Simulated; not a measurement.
# H₃S+ (triplet): trial inputs and their diagnosis at distance S1–H2 = 2.198 Å

1 input is run for H₃S+ (triplet) as typed; the log has to tell whether the result can be used and what must change.

Program: an electronic-structure code, Gaussian basis. Level of theory: the settings change from run to run. These are calculated values, not measurements.

## (1) The system

The geometry derives from a PBE0/def2-TZVP stationary point (not a proven minimum). One bond is set to the value named and the two fragments are kept rigid.

4 atoms, charge 1, spin multiplicity 3.

Atoms are counted from 1 here; the program's logs count them from 0.

Bond lengths: S1–H3 1.520 Å, S1–H4 1.520 Å. Angles: H3–S1–H4 179.9°.

## (2) Try 1

in.yaml reads:

```yaml
crystal:
  periodic: [false, false, false]
  atoms:
    - {symbol: S, position_ang: [0.000000, -0.063248, 0.000000]}
    - {symbol: H, position_ang: [0.000000, 2.134752, 0.000000]}
    - {symbol: H, position_ang: [0.000000, -0.061337, 1.520127]}
    - {symbol: H, position_ang: [0.000000, -0.061337, -1.520127]}
basis:
  gaussian: {orbitals: 6-31G}
total_charge: 1
magnetization: {spin_polarized: false, initial_magnetization: 2}
hamiltonian: {pseudopotentials: {relativity: scalar}}
correlation: {method: sc_nevpt2, electrons: all}
```

The run is started by

```sh
dft run in.yaml --threads 1 --pin off --events-out ev --progress --plain --max-ram 2393MiB
```

What it wrote:

```text
Error: this correlation method needs an active space: name one as the reference
```


**Diagnosis.** The run was refused. This method needs an active space and has none. Fix: add an active_space block.

## (3) How the runs ended

```csv
try,level,ended,cause,time
1,'sc_nevpt2'/6-31G,refused,this method needs an active space and has none,0.03 s
```

1 refused.

Cost: the CCSD(T)/6-31G run behind this (4 atoms in its input) lasted 0.03 s of wall time on one thread of Intel Xeon 6975P-C. The host was shared, and the program was a development build.
